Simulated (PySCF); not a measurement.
# Structure elucidation problem

Molecular formula: C6H2. Simulated spectra:

1H NMR (400 MHz, computed): δ 1.35 (s, 2H).

13C{1H} NMR (computed): δ 64.5 (C), 56.7 (CH), 54.2 (C).

Equivalent nuclei averaged, non-relativistic Hamiltonian, one computed conformer, gas phase. PBE0-D3(BJ)/def2-SVP structure; spin–spin couplings from B3LYP/pcJ-1; NMR shieldings at KT3/pcSseg-2/GIAO; PySCF 2.14.

Chemical shifts δ = σref − σ; TMS for 1H (31.35 ppm), 13C (181.31 ppm), all at this level.

Propose a structure and justify it.

## Answers


1. Rings plus π bonds: 6 (no ring in the answer).
2. 3 carbon signals for 6 carbons: some carbons are equivalent by symmetry or fast rotation.
3. Carbon types of the structure: 4 × C, 2 × CH, which accounts for all hydrogens.
4. δC 64.5, 54.2: alkyne carbon; the triple bond shields along its axis, which puts it between sp3 and sp2 carbons.
5. δC 56.7: terminal alkyne carbon; sp carbons lie upfield of alkene carbons because the cylindrical π system leaves one tensor component strongly shielded.
6. δH 1.35: hydrogen on a terminal alkyne carbon; it lies on the axis of the triple bond, in its shielding cone.

Structure: SMILES C#CC#CC#C.

This is the structure that produced the data.

Shifts are as computed, not scaled to solution data. Of 1211 compounds with measured shifts, 218 miss one by over three times the rms of a fit or turn the order of signals round; such compounds aren't used in these exercises.

Wall-clock times with 8 atoms in the input: B3LYP/pcJ-1 indirect spin-spin coupling, 28 s; KT3/pcSseg-2 NMR shielding, 29 s. They ran on one thread (processor not recorded). Each time covers all that its run computed.
